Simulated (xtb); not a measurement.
NO, charge -1, singlet, at a GFN2-xTB geometry (a state made from the parent by changing its charge). Base run: xtb 6.7.1 with GFN1-xTB.

xtb was given this input:
```
$ xtb mol.xyz --gfn 1 --chrg -1 --uhf 0 --json

# file mol.xyz
2

N     -0.00000000    -0.00000000    -0.69049269
O      0.00000000     0.00000000     0.60418110
```

The base run was repeated with changes; each row names its change, and settings that it needs were set with it.

```csv
change,ΔE vs base (kcal/mol),SCF cycles
base,0.000,8
charge = 0; multiplicity = 2,137.9,9
charge = -1; multiplicity = 3,1.65,8
charge = 1; multiplicity = 1,546.4,9
charge = -2; multiplicity = 2,133.4,5
charge = 0; multiplicity = 4,253.9,9
```

All states are at the same geometry, so the differences are vertical. In GFN-xTB differences between charges lack an empirical shift and aren't ionisation energies, and spin states lack spin polarisation.
